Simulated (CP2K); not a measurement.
# GFN1-xTB run of AlNH3O (SMILES [NH2][Al][OH])

What is the vertical ionisation energy of AlNH3O at GFN1-xTB? 

The results are computed with CP2K 2026.2.

4 further runs of the same task are left out: 3 that didn't finish, 1 set aside as unsound or not needed. Runs told in other sessions of the task aren't counted.

### 1 The molecule

AlNH3O has 6 atoms, charge 0, and is taken as a doublet. As SMILES, `[NH2][Al][OH]`. The shape is that of a PBE0-D4/def2-TZVP optimisation. This is one conformer, not always the lowest.

Bond lengths: N1–Al2 1.769 Å, Al2–O3 1.705 Å, N1–H4 1.009 Å, N1–H5 1.006 Å, O3–H6 0.956 Å. Angles: N1–Al2–O3 116.1°, Al2–N1–H4 124.1°, Al2–N1–H5 125.0°, Al2–O3–H6 122.8°, H4–N1–H5 110.9°.

### 2 A single-point energy at GFN1-xTB

Input file molecule.xyz:

```xyz
6

N     -0.923900     0.240200    -0.760800
Al     0.595200     0.601300     0.070700
O      1.194100    -0.618500     1.101200
H     -1.434300    -0.623600    -0.657200
H     -1.394700     0.861600    -1.396800
H      2.005700    -0.525100     1.596800
```

Input file qs.inp:

```
&FORCE_EVAL
    METHOD QS
    &DFT
        MULTIPLICITY 2
        LSD T
        # Quickstep
        &QS
            METHOD XTB
            EPS_DEFAULT 1.0E-10
            &XTB
                GFN_TYPE TBLITE
                &TBLITE
                    METHOD GFN1
                &END TBLITE
                CHECK_ATOMIC_CHARGES F
            &END XTB
        &END QS
        &POISSON
            PERIODIC NONE
            POISSON_SOLVER ANALYTIC
        &END POISSON
        &SCF
            SCF_GUESS ATOMIC
            EPS_SCF 1.0E-06
            MAX_SCF 150
            ADDED_MOS 8
            &DIAGONALIZATION
                ALGORITHM STANDARD
            &END DIAGONALIZATION
            &MIXING
                METHOD DIRECT_P_MIXING
                ALPHA 0.4
            &END MIXING
            &SMEAR ON
                METHOD FERMI_DIRAC
                ELECTRONIC_TEMPERATURE [K] 300
                FIXED_MAGNETIC_MOMENT 1.0
            &END SMEAR
        &END SCF
        &PRINT
            &MOMENTS
                PERIODIC F
                REFERENCE COM
                MAX_MOMENT 1
            &END MOMENTS
            &MO ON
                ENERGIES T
                OCCUPATION_NUMBERS T
                NDIGITS 6
                &EACH
                    QS_SCF 0
                &END EACH
                ADD_LAST NUMERIC
            &END MO
            &HIRSHFELD OFF
            &END HIRSHFELD
        &END PRINT
    &END DFT
    &SUBSYS
        # box in angstrom
        &CELL
            ABC 19.4 17.5 19
            PERIODIC NONE
        &END CELL
        &TOPOLOGY
            COORD_FILE_NAME molecule.xyz
            COORD_FILE_FORMAT XYZ
            &CENTER_COORDINATES
            &END CENTER_COORDINATES
        &END TOPOLOGY
    &END SUBSYS
&END FORCE_EVAL
&GLOBAL
    PROJECT_NAME qs
    RUN_TYPE ENERGY
    PRINT_LEVEL MEDIUM
&END GLOBAL
```

Launch:

```sh
$ OMP_NUM_THREADS=1 cp2k.psmp -i qs.inp -o qs.out
```

What it wrote:

```text
CP2K| version string:                                       CP2K version 2026.2
[...]
 GLOBAL| Method name                                                        CP2K
[...]
 GLOBAL| Run type                                                         ENERGY
[...]
                             - Atoms:                                          6
[...]
                             - Spherical basis functions:                     23
[...]
 Number of electrons:                                                          9
[...]
  *** SCF run converged in    16 steps ***
[...]
  Fermi energy:                                                -0.24597331924222
[...]
 TB_DIPOLE| Moment [Debye]          0.62624772       1.64631441      -0.42971191
 TB_DIPOLE| Derivative [a.u.]       0.00000000       0.00000000       0.00000000
[...]
 ENERGY| Total FORCE_EVAL ( QS ) energy [hartree]            -10.836655216768289
[...]
```

Wall time 1 s (1 thread of Intel Xeon Platinum 8488C (Sapphire Rapids), shared host); peak memory 0.19 GiB.

### 3 The singlet cation

molecule.xyz is that of step 2.

Input file molecule.inp:

```
&GLOBAL
 PROJECT_NAME molecule
 RUN_TYPE ENERGY
 PRINT_LEVEL MEDIUM
&END GLOBAL
&FORCE_EVAL
 METHOD QUICKSTEP
 &DFT
  CHARGE 1
  MULTIPLICITY 1
  # Quickstep
  &QS
   METHOD XTB
   EPS_DEFAULT 1.0E-10
   &XTB
    GFN_TYPE TBLITE
    &TBLITE
     METHOD GFN1
    &END TBLITE
    CHECK_ATOMIC_CHARGES F
   &END XTB
  &END QS
  # isolated system
  &POISSON
   PERIODIC NONE
   POISSON_SOLVER ANALYTIC
  &END POISSON
  # self-consistent field
  &SCF
   SCF_GUESS ATOMIC
   EPS_SCF 1.0E-06
   MAX_SCF 150
   ADDED_MOS 8
   &DIAGONALIZATION
    ALGORITHM STANDARD
   &END DIAGONALIZATION
   &MIXING
    METHOD DIRECT_P_MIXING
    ALPHA 0.4
   &END MIXING
   &SMEAR ON
    METHOD FERMI_DIRAC
    ELECTRONIC_TEMPERATURE [K] 300
   &END SMEAR
  &END SCF
  &PRINT
   &MOMENTS
    PERIODIC F
    REFERENCE COM
    MAX_MOMENT 1
   &END MOMENTS
   &MO ON
    ENERGIES T
    OCCUPATION_NUMBERS T
    NDIGITS 6
    &EACH
     QS_SCF 0
    &END EACH
    ADD_LAST NUMERIC
   &END MO
   &HIRSHFELD OFF
   &END HIRSHFELD
  &END PRINT
 &END DFT
 # structure
 &SUBSYS
  &CELL
   ABC [angstrom] 19.4 17.5 19
   PERIODIC NONE
  &END CELL
  &TOPOLOGY
   COORD_FILE_NAME molecule.xyz
   COORD_FILE_FORMAT XYZ
   &CENTER_COORDINATES
   &END CENTER_COORDINATES
  &END TOPOLOGY
 &END SUBSYS
&END FORCE_EVAL
```

Launch:

```sh
$ OMP_NUM_THREADS=1 cp2k.psmp -i molecule.inp > molecule.out 2>&1
```

What it wrote:

```text
CP2K| version string:                                       CP2K version 2026.2
[...]
 GLOBAL| Method name                                                        CP2K
[...]
 GLOBAL| Run type                                                         ENERGY
[...]
                             - Atoms:                                          6
[...]
                             - Spherical basis functions:                     23
[...]
 Number of electrons:                                                         16
[...]
  *** SCF run converged in    50 steps ***
[...]
  Fermi energy:                                                -0.63249779147596
[...]
 TB_DIPOLE| Moment [Debye]         -0.22239481       1.85210549      -1.10446332
 TB_DIPOLE| Derivative [a.u.]       0.00000000       0.00000000       0.00000000
[...]
 ENERGY| Total FORCE_EVAL ( QS ) energy [hartree]            -10.360954567180652
[...]
```

Wall time 0.97 s (1 thread of Intel Xeon Platinum 8488C (Sapphire Rapids), shared host); peak memory 0.19 GiB.

### 4 Outcome

At GFN1-xTB:

```
                                                 quantity         value
                             doublet AlNH3O: total energy  -10.83666 Eh
doublet AlNH3O: dipole moment (from atomic charges alone)        1.81 D
       doublet AlNH3O: HOMO energy (highest over α and β)      -9.40 eV
        doublet AlNH3O: LUMO energy (lowest over α and β)      -8.96 eV
                        doublet AlNH3O: dispersion energy  -3.06 kJ/mol
                             singlet cation: total energy  -10.36095 Eh
                              singlet cation: HOMO energy     -17.84 eV
                              singlet cation: LUMO energy     -16.58 eV
                            singlet cation: HOMO–LUMO gap       1.26 eV
                        singlet cation: dispersion energy  -3.06 kJ/mol
       vertical ionisation energy (to the singlet cation)     12.944 eV
```

Removing an electron at fixed nuclei costs 12.94 eV (299 kcal/mol). Only the singlet of the ionised species was computed; a triplet could lie lower. No empirical shift is applied, and without it xTB methods put this difference several eV too high. The dipole (doublet AlNH3O) comes from point charges on the atoms alone, without atomic dipoles, so it is partial.
